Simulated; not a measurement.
Input for the program: R-B3LYP/def2-TZVPPD on CH2O (SMILES C=O) with ghost functions, monomers drawn apart or pushed together. Files ending in .json are basis or fitting sets from the Basis Set Exchange.

Input:
```yaml
crystal:
  periodic: [false, false, false]
  atoms:
    - {symbol: C, position_ang: [-0.27837945, -0.30801185, 3.40212361]}
    - {symbol: O, position_ang: [-1.15731467, -0.73210942, 2.69672898]}
    - {symbol: H, position_ang: [0.64181793, 0.12947026, 2.97955095]}
    - {symbol: H, position_ang: [-0.36088969, -0.34117296, 4.50320723]}
basis:
  gaussian:
    orbitals: def2-TZVPPD.json
    ghost_atoms:
      - {symbol: O, position_ang: [0.27470414, -0.11455422, 0.53960396]}
      - {symbol: H, position_ang: [-0.46269598, -0.44100008, 1.07826482]}
      - {symbol: H, position_ang: [-0.04261553, -0.11150345, -0.36776118]}
hamiltonian:
  xc: {name: B3LYP}
scf: {lower_state_search: off}
```

Program output:

```
WARN dft: RAYON_NUM_THREADS=2 ignored (pool sized by the plan → 2); use --threads N
Functional definition: B3LYP
these checks for a lower state are left out or cut short: stability, starts, cluster_reference, orbital_swaps, neighbouring_geometries, increment
integrals: 0.06 GiB planned
762 factors; their error is unknown
mean field: 0.67 GiB planned
mean field evaluation 1: about -3113.8419 eV, gradient 4.4e1 eV
mean field evaluation 2: about -3105.1245 eV, gradient 8.1e1 eV
mean field evaluation 4: about -3117.2102 eV, gradient 2.9e0 eV
mean field evaluation 8: about -3117.2256 eV, gradient 6.5e-2 eV
mean field -3117.22559825 eV, -114.5559278042 hartree, gradient 7.9e-6 eV, S^2 0.000000; 0 other end points of the search recorded, 0 dependent functions left out
reference -3117.22581527 eV, -114.5559357796 hartree; 8, 8 occupied and 177, 177 virtual orbitals, 762 factors
Total energy: -3117.22581527 eV, -114.5559357796 hartree
Checks for a lower state left out: stability, starts, cluster_reference, orbital_swaps, neighbouring_geometries, increment
```

The run converged.

Cost: very roughly 2.5 core-seconds.
